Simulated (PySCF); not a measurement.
**One shape, several levels: C2H4FNO (SMILES O=CNCF)**

Aim: a comparison of 6 runs (HF/def2-SVP, B3LYP/6-31G*, wB97X/pcseg-1, TPSS/6-311+G**, B3LYP/def2-SVPD, MP2/6-311+G**) of C2H4FNO. Input form: a Python script.

Program for the calculation: PySCF 2.14.0.

## (1) The molecule

C2H4FNO: 9 atoms, total charge 0, spin state singlet. As SMILES, `O=CNCF`. The coordinates come from a PBE0-D4/def2-TZVP relaxation. This is one conformer, not always the lowest.

Bond lengths: O1–C2 1.203 Å, C2–N3 1.365 Å, N3–C4 1.414 Å, C4–F5 1.384 Å, C2–H6 1.105 Å, N3–H7 1.006 Å, C4–H8 1.089 Å, C4–H9 1.091 Å. Some angles: O1–C2–N3 125.0°, C2–N3–C4 122.5°, N3–C4–F5 111.2°, O1–C2–H6 123.0°, N3–C2–H6 112.0°, C2–N3–H7 117.8°, C4–N3–H7 118.9°, N3–C4–H8 108.5°, N3–C4–H9 110.4°, F5–C4–H8 108.1°.

## (2) Energy and forces at HF/def2-SVP (run 1)

The input, mol.xyz:

```xyz
9

O     -1.594800     0.219400     1.164100
C     -0.461400     0.619800     1.116600
N      0.475600     0.212400     0.210900
C      0.166700    -0.652700    -0.863900
F     -0.120900     0.060300    -2.014300
H     -0.053000     1.356300     1.832700
H      1.372200     0.669000     0.225100
H     -0.714400    -1.235000    -0.596600
H      1.018600    -1.295800    -1.091700
```

The input, run.py:

```python
from pyscf import gto

system = gto.M(
    atom='mol.xyz',
    spin=0,
    basis='def2-svp',
    verbose=4,
    max_memory=1860,
)

myscf = system.RHF()
myscf.conv_tol = 1e-10
myscf.kernel()
if not myscf.converged:
    myscf = myscf.newton().run(myscf.mo_coeff, myscf.mo_occ)

etot = myscf.e_tot
print('E(%s) = %.9f' % ('HF', etot))
grad = myscf.nuc_grad_method().kernel()
myscf.analyze()
```

Command:

```console
$ OMP_NUM_THREADS=1 python run.py
```

Output:

```text
PySCF version 2.14.0

[... 93 lines left out ...]
MO #5   energy= -11.3586740444594  occ= 2
[... 16 lines left out ...]
MO #22  energy= 0.174616897877977  occ= 0
[... 16 lines left out ...]
MO #39  energy= 0.917115935492691  occ= 0
[... 16 lines left out ...]
MO #56  energy= 1.73733744230793   occ= 0
[... 16 lines left out ...]
MO #73  energy= 2.85733311443826   occ= 0
[... 16 lines left out ...]
MO #90  energy= 4.18608680795435   occ= 0
[... 102 lines left out ...]
Dipole moment(X, Y, Z, Debye):  4.10418, -0.05310,  0.93544
```

Wall time 18 s (1 thread of Intel Xeon at 2.50GHz (Skylake/Cascade Lake), shared host); peak memory 0.18 GiB.

## (3) Energy and forces at B3LYP/6-31G(d) (spherical functions) (run 2)

The input, input.py:

```python
# O=CNCF
import pyscf.grad
from pyscf import gto, dft

mol = gto.M(
    atom=[
    ('O', (-1.594800, 0.219400, 1.164100)),
    ('C', (-0.461400, 0.619800, 1.116600)),
    ('N', (0.475600, 0.212400, 0.210900)),
    ('C', (0.166700, -0.652700, -0.863900)),
    ('F', (-0.120900, 0.060300, -2.014300)),
    ('H', (-0.053000, 1.356300, 1.832700)),
    ('H', (1.372200, 0.669000, 0.225100)),
    ('H', (-0.714400, -1.235000, -0.596600)),
    ('H', (1.018600, -1.295800, -1.091700)),
],
    max_memory=1860,
    basis='6-31g*',
    spin=0,
    verbose=3,
)

mf = dft.RKS(mol, xc='b3lyp')
mf.grids.level = 5
mf.conv_tol = 1e-10
mf.kernel()
if not mf.converged:
    mf = mf.newton().run(mf.mo_coeff, mf.mo_occ)

etot = mf.e_tot
print('Final energy', etot)
grad = mf.Gradients().kernel()
dip = mf.dip_moment()
pop, q = mf.mulliken_pop()
```

Command:

```console
$ OMP_NUM_THREADS=1 python input.py
```

Output:

```text
converged SCF energy = -308.42557572344
Final energy -308.4255757234403
[... 8 lines left out ...]
Dipole moment(X, Y, Z, Debye):  3.62116, -0.04779,  0.47843
[... 88 lines left out ...]
charge of    8H =      0.13753
```

It took 62 s on 1 thread of Intel Xeon at 2.50GHz (Skylake/Cascade Lake), shared host; peak memory 0.77 GiB.

Run 3 isn't shown in full; the table further down has it.

## (4) Energy and gradient at TPSS/6-311+G(d,p) (run 4)

The input, input.py:

```python
from pyscf import gto, dft

mol = gto.M(
    atom=[
    ('O', (-1.594800, 0.219400, 1.164100)),
    ('C', (-0.461400, 0.619800, 1.116600)),
    ('N', (0.475600, 0.212400, 0.210900)),
    ('C', (0.166700, -0.652700, -0.863900)),
    ('F', (-0.120900, 0.060300, -2.014300)),
    ('H', (-0.053000, 1.356300, 1.832700)),
    ('H', (1.372200, 0.669000, 0.225100)),
    ('H', (-0.714400, -1.235000, -0.596600)),
    ('H', (1.018600, -1.295800, -1.091700)),
],
    verbose=4,
    max_memory=1860,
    basis='6-311+g**',
)

ks = dft.RKS(mol, xc='tpss')
ks.grids.level = 5
ks.conv_tol = 1e-10
ks.kernel()
if not ks.converged:
    ks = ks.newton().run(ks.mo_coeff, ks.mo_occ)

e_tot = ks.e_tot
print('E = %.10f Eh' % e_tot)
grad = ks.nuc_grad_method().kernel()
ks.analyze()
```

Command:

```console
$ OMP_NUM_THREADS=1 python input.py
```

Output:

```text
PySCF version 2.14.0

[... 120 lines left out ...]
MO #14  energy= -0.438866240470723 occ= 2
[... 23 lines left out ...]
MO #38  energy= 0.214382515497048  occ= 0
[... 23 lines left out ...]
MO #62  energy= 0.817583176641975  occ= 0
[... 23 lines left out ...]
MO #86  energy= 1.7709090197218    occ= 0
[... 23 lines left out ...]
MO #110 energy= 3.33197425848936   occ= 0
[... 23 lines left out ...]
MO #134 energy= 66.8104247358799   occ= 0
[... 146 lines left out ...]
Dipole moment(X, Y, Z, Debye):  3.76292, -0.19470,  0.59966
```

Run time: 3.2 min. Hardware: 1 thread of Intel Xeon at 2.50GHz (Skylake/Cascade Lake), shared host; peak memory 1.5 GiB.

Run 5 isn't shown in full; the table further down has it.

## (5) Energy and gradient at MP2/6-311+G(d,p) (run 6)

The input, calc.py:

```python
from pyscf import gto, mp

mol = gto.M(
    atom='''
O       -1.594800       0.219400       1.164100
C       -0.461400       0.619800       1.116600
N        0.475600       0.212400       0.210900
C        0.166700      -0.652700      -0.863900
F       -0.120900       0.060300      -2.014300
H       -0.053000       1.356300       1.832700
H        1.372200       0.669000       0.225100
H       -0.714400      -1.235000      -0.596600
H        1.018600      -1.295800      -1.091700
''',
    verbose=4,
    charge=0,
    basis='6-311+g**',
    max_memory=1860,
    spin=0,
)

calc0 = mol.RHF()
calc0.conv_tol = 1e-10
calc0.kernel()
if not calc0.converged:
    calc0 = calc0.newton().run(calc0.mo_coeff, calc0.mo_occ)

pt = mp.MP2(calc0, frozen=5).run()
energy = pt.e_tot
print('E = %.10f Eh' % energy)
grad = pt.nuc_grad_method().kernel()
calc0.analyze()
```

Command:

```console
$ OMP_NUM_THREADS=1 python calc.py
```

Output:

```text
PySCF version 2.14.0

[... 109 lines left out ...]
MO #14  energy= -0.690960831015771 occ= 2
[... 23 lines left out ...]
MO #38  energy= 0.331197306001321  occ= 0
[... 23 lines left out ...]
MO #62  energy= 1.05090642913705   occ= 0
[... 23 lines left out ...]
MO #86  energy= 2.07931834952224   occ= 0
[... 23 lines left out ...]
MO #110 energy= 3.80354752520935   occ= 0
[... 23 lines left out ...]
MO #134 energy= 68.7751688358825   occ= 0
[... 146 lines left out ...]
Dipole moment(X, Y, Z, Debye):  4.20832, -0.07375,  0.93474
```

Wall time 2.1 min (1 thread of Intel Xeon at 2.50GHz (Skylake/Cascade Lake), shared host); peak memory 1.9 GiB.

## (6) All runs side by side

```
run                               level  integration grid  frozen core orbitals  energy (Eh)  dipole moment (D) of the reference  HOMO energy (eV)  LUMO energy (eV)  wall time
  1                         HF/def2-SVP                 –                     –  -306.583873                                4.21            -11.75              4.38       18 s
  2  B3LYP/6-31G* (spherical functions)                 5                     –  -308.425576                                3.65             -7.31              0.31       62 s
  3                       wB97X/pcseg-1                 5                     –  -308.309286                                3.94            -10.43              2.52    1.9 min
  4                      TPSS/6-311+G**                 5                     –  -308.575107                                3.82             -6.49             -1.08    3.2 min
  5                     B3LYP/def2-SVPD                 5                     –  -308.238998                                3.88             -7.82             -0.48    2.1 min
  6                       MP2/6-311+G**                 –                     5  -307.772866                                4.31            -11.85              1.54    2.1 min
```

## (7) What came out

| quantity | value |
| --- | --- |
| run 6: total energy | -307.77287 Eh |
| run 6: dipole moment (Hartree–Fock density) | 4.31 D |
| run 6: HOMO energy (Hartree–Fock orbitals) | -11.85 eV |
| run 6: LUMO energy (Hartree–Fock orbitals) | 1.54 eV |
| run 6: HOMO–LUMO gap (Hartree–Fock orbitals) | 13.39 eV |
| run 6: correlation energy (5 core orbitals frozen) | -862.4 mEh |
| run 6: largest force on an atom | 1.028 eV/Å |

Over runs 1, 2, 3, 4, 5 the dipole moment (its size) runs from 3.65 D (B3LYP/6-31G*) to 4.21 D (HF/def2-SVP). The two ends differ in method and basis. Over runs 1, 2, 3, 4, 5 the HOMO–LUMO gap runs from 5.41 eV (TPSS/6-311+G**) to 16.13 eV (HF/def2-SVP). Totals of different functionals can't be ranked against each other. All runs together took 11 min, the longest 3.2 min.
